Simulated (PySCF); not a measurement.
# One shape, several levels: BN2H5 (SMILES NBN)

Aim: a comparison of 6 runs (BHLYP/6-311+G**, PBE/6-311+G**, PBE0/6-311+G**, TPSS/6-311+G**, r2SCAN/6-311+G**, CCSD(T)/6-311+G**) of BN2H5. Input form: a Python script.

The results are computed with PySCF 2.14.0.

3 further runs of the same task are left out: 3 set aside as unsound or not needed. Runs told in other sessions of the task aren't counted.

## (1) The molecule

The species is BN2H5 (8 atoms), meant as a singlet with charge 0. SMILES: `NBN`. The coordinates come from a PBE0-D4/def2-TZVP relaxation.

Bond lengths: N1–B2 1.409 Å, B2–N3 1.409 Å, N1–H4 1.005 Å, N1–H5 1.002 Å, B2–H6 1.200 Å, N3–H7 1.003 Å, N3–H8 1.005 Å. Angles: N1–B2–N3 122.9°, N1–B2–H6 118.5°, N3–B2–H6 118.5°, B2–N1–H4 124.5°, B2–N1–H5 121.9°, B2–N3–H7 121.9°, B2–N3–H8 124.5°, H4–N1–H5 113.6°, H7–N3–H8 113.6°.

## (2) A single-point energy at BHLYP/6-311+G(d,p) (run 1)

File input.py:

```python
from pyscf import gto, dft

mol = gto.M(
    atom='''
N     -0.971000     0.516500    -0.581100
B      0.194200     0.386600     0.200500
N      0.848200    -0.845200     0.401400
H     -1.426800    -0.244500    -1.053400
H     -1.423900     1.400900    -0.713700
H      0.649700     1.368600     0.718000
H      1.676700    -0.919800     0.960900
H      0.545000    -1.720300     0.011600
''',
    max_memory=1860,
    verbose=3,
    basis='6-311+g**',
    spin=0,
)

ks = dft.RKS(mol)
ks.xc = 'bhandhlyp'
ks.conv_tol = 1e-10
ks.grids.level = 5
ks.kernel()
if not ks.converged:
    ks = ks.newton().run(ks.mo_coeff, ks.mo_occ)

energy = ks.e_tot
print('E = %.10f Eh' % energy)
```

The run is started by

```
$ OMP_NUM_THREADS=1 python input.py
```

What it wrote:

```text
converged SCF energy = -137.412870913949
E = -137.4128709139 Eh
```

Wall time 14 s (1 thread of Arm Neoverse V2, shared host); peak memory 0.47 GiB.

## (3) The energy at PBE/6-311+G(d,p) (run 2)

File calc.py:

```python
from pyscf import gto, dft

mol = gto.Mole()
mol.atom = [
    ('N', (-0.971000, 0.516500, -0.581100)),
    ('B', (0.194200, 0.386600, 0.200500)),
    ('N', (0.848200, -0.845200, 0.401400)),
    ('H', (-1.426800, -0.244500, -1.053400)),
    ('H', (-1.423900, 1.400900, -0.713700)),
    ('H', (0.649700, 1.368600, 0.718000)),
    ('H', (1.676700, -0.919800, 0.960900)),
    ('H', (0.545000, -1.720300, 0.011600)),
]
mol.verbose = 3
mol.basis = '6-311+g**'
mol.max_memory = 1860
mol.charge = 0
mol.build()

mf = dft.RKS(mol, xc='pbe')
mf.grids.level = 5
mf.conv_tol = 1e-10
mf.kernel()
if not mf.converged:
    mf = mf.newton().run(mf.mo_coeff, mf.mo_occ)

e_tot = mf.e_tot
print(f'total energy: {e_tot:.8f} hartree')
```

The run is started by

```
$ OMP_NUM_THREADS=1 python calc.py
```

What it wrote:

```text
converged SCF energy = -137.307488272913
total energy: -137.30748827 hartree
```

Run time: 15 s. Hardware: 1 thread of Arm Neoverse V2, shared host; peak memory 0.47 GiB.

## (4) The energy at PBE0/6-311+G(d,p) (run 3)

File geometry.xyz:

```xyz
8
BH5N2
N     -0.971000     0.516500    -0.581100
B      0.194200     0.386600     0.200500
N      0.848200    -0.845200     0.401400
H     -1.426800    -0.244500    -1.053400
H     -1.423900     1.400900    -0.713700
H      0.649700     1.368600     0.718000
H      1.676700    -0.919800     0.960900
H      0.545000    -1.720300     0.011600
```

File job.py:

```python
from pyscf import gto, dft

system = gto.Mole()
system.atom = 'geometry.xyz'
system.charge = 0
system.max_memory = 1860
system.basis = '6-311+g**'
system.spin = 0
system.verbose = 4
system.build()

mf = dft.RKS(system)
mf.xc = 'pbe0'
mf.conv_tol = 1e-10
mf.grids.level = 5
mf.kernel()
if not mf.converged:
    mf = mf.newton().run(mf.mo_coeff, mf.mo_occ)

energy = mf.e_tot
print('Final energy', energy)
```

The run is started by

```
$ OMP_NUM_THREADS=1 python job.py
```

What it wrote:

```text
PySCF version 2.14.0

[... 73 lines left out ...]
converged SCF energy = -137.322830918741
Final energy -137.3228309187408
```

Wall time 14 s (1 thread of Arm Neoverse V2, shared host); peak memory 0.47 GiB.

Runs 4 to 5 aren't shown in full; the table further down has their settings and results.

## (5) A single-point energy at CCSD(T)/6-311+G(d,p) (run 6)

File input.xyz:

```xyz
8
BH5N2
N     -0.971000     0.516500    -0.581100
B      0.194200     0.386600     0.200500
N      0.848200    -0.845200     0.401400
H     -1.426800    -0.244500    -1.053400
H     -1.423900     1.400900    -0.713700
H      0.649700     1.368600     0.718000
H      1.676700    -0.919800     0.960900
H      0.545000    -1.720300     0.011600
```

File calc.py:

```python
from pyscf import gto, scf, cc

molecule = gto.M(
    atom='input.xyz',
    verbose=3,
    charge=0,
    spin=0,
    max_memory=1860,
    basis='6-311+g**',
)

mf = scf.RHF(molecule)
mf.conv_tol = 1e-10
mf.kernel()
if not mf.converged:
    mf = mf.newton().run(mf.mo_coeff, mf.mo_occ)

mycc = cc.CCSD(mf, frozen=3)
mycc.kernel()
e_t = mycc.ccsd_t()
energy = mycc.e_tot + e_t
print('Final energy', energy)
```

The run is started by

```
$ OMP_NUM_THREADS=1 python calc.py
```

What it wrote:

```text
converged SCF energy = -136.622314197546
E(CCSD) = -137.1110183967884  E_corr = -0.4887041992419634
CCSD(T) correction = -0.0152939768612306
Final energy -137.12631237364963
```

Run time: 30 s. Hardware: 1 thread of Arm Neoverse V2, shared host; peak memory 0.56 GiB.

## (6) The series

| run | level | integration grid | frozen core orbitals | energy (Eh) | dipole moment (D) of the reference | HOMO energy (eV) | LUMO energy (eV) | wall time |
| --- | --- | --- | --- | --- | --- | --- | --- | --- |
| 1 | BHLYP/6-311+G** | 5 | – | -137.412871 | 1.28 | -8.22 | 0.48 | 14 s |
| 2 | PBE/6-311+G** | 5 | – | -137.307488 | 1.40 | -5.56 | -0.43 | 15 s |
| 3 | PBE0/6-311+G** | 5 | – | -137.322831 | 1.35 | -6.92 | 0.15 | 14 s |
| 4 | TPSS/6-311+G** | 5 | – | -137.510401 | 1.38 | -5.58 | -0.28 | 32 s |
| 5 | r2SCAN/6-311+G** | 5 | – | -137.407137 | 1.38 | -5.82 | 0.31 | 32 s |
| 6 | CCSD(T)/6-311+G** | – | 3 | -137.126312 | 1.22 | -10.29 | 1.51 | 30 s |

## (7) Summary of results

```
                                          quantity          value
                               run 6: total energy  -137.12631 Eh
       run 6: dipole moment (Hartree–Fock density)         1.22 D
        run 6: HOMO energy (Hartree–Fock orbitals)      -10.29 eV
        run 6: LUMO energy (Hartree–Fock orbitals)        1.51 eV
      run 6: HOMO–LUMO gap (Hartree–Fock orbitals)       11.80 eV
run 6: correlation energy (3 core orbitals frozen)     -504.0 mEh
                             run 6: (T) correction     -15.29 mEh
                              run 6: T1 diagnostic          0.012
```

Over runs 1, 2, 3, 4, 5 the dipole moment (its size) runs from 1.28 D (BHLYP/6-311+G**) to 1.40 D (PBE/6-311+G**). Over runs 1, 2, 3, 4, 5 the HOMO–LUMO gap runs from 5.12 eV (PBE/6-311+G**) to 8.70 eV (BHLYP/6-311+G**). Totals of different functionals can't be ranked against each other. All runs together took 2.3 min, the longest 32 s.
